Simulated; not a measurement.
Two structures of CH$_{4}$O$_{4}$, singlet, reached by relaxing down either side of one saddle point (PBE0-D4/def2-TZVP). Energies are electronic, without zero-point energy. Computed with an electronic-structure code (basis: def2-TZVPP and def2-QZVPP); correlated methods freeze the cores. Extrapolation: Hartree–Fock as exp(−7.88 √X), correlation as X^−2.97. First:

```xyz
9
angstrom
H 0.1168 -1.0896 -0.4144
O -0.6048 -0.6047 -0.8934
C -0.7239 0.5685 -0.3232
O -1.6804 1.2778 -0.9154
O -0.0693 0.9813 0.6132
H 1.1285 -0.4684 1.0721
O 1.3097 -1.3760 0.7678
H -1.7189 2.1224 -0.4508
H 2.2423 -1.4114 0.5441
```

Second:

H1  (0.701, -1.532, -0.048)
O2  (-0.655, -0.581, -1.017)
C3  (-0.770, 0.475, -0.447)
O4  (-1.653, 1.391, -0.831)
O5  (-0.064, 0.871, 0.603)
H6  (0.568, 0.138, 0.829)
O7  (1.277, -1.393, 0.727)
H8  (-1.583, 2.152, -0.242)
H9  (2.179, -1.520, 0.427)
(Å)

Q: Which bonds change from the first to the second?

A: CH₂O₃ ([O][C]([OH])[OH]) + H₂O → CH₂O₃ ([O][C]([OH])[OH]) + H₂O; bonds formed: H1–O7, O5–H6; bonds broken: H1–O2, H6–O7.

Q: Give the saddle point's structure and its height above each. (Judge from chemistry; the value comes from the calculation.)

A: By the calculation: 62.8 kJ/mol above the first and 58.0 kJ/mol above the second (CCSD(T) at an estimated basis limit (MP2 extrapolated from triple and quadruple zeta, plus CCSD(T) − MP2 in triple zeta)).
H1  (0.387, -1.225, -0.187)
O2  (-0.537, -0.677, -0.900)
C3  (-0.663, 0.442, -0.347)
O4  (-1.569, 1.267, -0.853)
O5  (0.012, 0.833, 0.653)
H6  (0.761, -0.176, 0.879)
O7  (1.124, -1.259, 0.693)
H8  (-1.549, 2.072, -0.320)
H9  (2.034, -1.278, 0.383)
(Å)

T1 diagnostic: at most 0.015.

Labels in which every atom is bracketed show which atoms are joined, not bond orders.

For scale, one of the runs: CCSD(T)/def2-TZVPP, 211 basis functions, launched by `dft run in.yaml --threads 4 --pin off --events-out ev --progress --plain --max-ram 9574MiB`. Hardware: 4 CPU threads of an Arm Neoverse N1, shared host. Wall time 2.4 min; peak host memory 3.4 GiB.
